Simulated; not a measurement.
Input for the program: R-wB97X-V/def2-TZVPPD on Si2H6 (SMILES [SiH3][SiH3]) with ghost functions, monomers drawn apart or pushed together. Files ending in .json are basis or fitting sets from the Basis Set Exchange.

Input:
```yaml
crystal:
  periodic: [false, false, false]
  atoms:
    - {symbol: Si, position_ang: [0.92353247, -0.90495529, 4.27861174]}
    - {symbol: Si, position_ang: [-0.76323349, 0.72392719, 4.25673356]}
    - {symbol: H, position_ang: [0.33573180, -2.25416334, 4.09722224]}
    - {symbol: H, position_ang: [1.63276247, -0.86840358, 5.58133205]}
    - {symbol: H, position_ang: [1.90929987, -0.66496811, 3.19878419]}
    - {symbol: H, position_ang: [-1.60834675, 0.59868371, 3.04500362]}
    - {symbol: H, position_ang: [-0.17035937, 2.08277356, 4.28053109]}
    - {symbol: H, position_ang: [-1.63227072, 0.56380461, 5.44843854]}
basis:
  gaussian:
    orbitals: def2-TZVPPD.json
    ghost_atoms:
      - {symbol: Si, position_ang: [-0.09559862, 0.11065983, -0.15922207]}
      - {symbol: H, position_ang: [-0.20768845, -1.14787797, 0.61127498]}
      - {symbol: H, position_ang: [-1.44791547, 0.59387152, -0.51598119]}
      - {symbol: H, position_ang: [0.68626272, -0.13495584, -1.39233219]}
      - {symbol: H, position_ang: [0.59194405, 1.12906298, 0.66522949]}
hamiltonian:
  xc: {name: wB97X-V}
scf: {lower_state_search: off}
```

The head of its log:

```
WARN dft: RAYON_NUM_THREADS=1 ignored (pool sized by the plan → 1); use --threads N
Functional definition: wB97X-V
these checks for a lower state are left out or cut short: stability, starts, cluster_reference, orbital_swaps, neighbouring_geometries, increment
integrals: 0.44 GiB planned
1494 factors; their error is unknown
integrals: 0.47 GiB planned
460 factors; integrals over basis functions are off by at most 4.1e-5 eV
mean field: 1.89 GiB planned
mean field evaluation 1: about -15850.2654 eV, gradient 8.2e0 eV
mean field evaluation 2: about -15850.6001 eV, gradient 2.0e0 eV
```

**Question.** Predict the final total energy.

**Answer.** -582.5004 hartree.
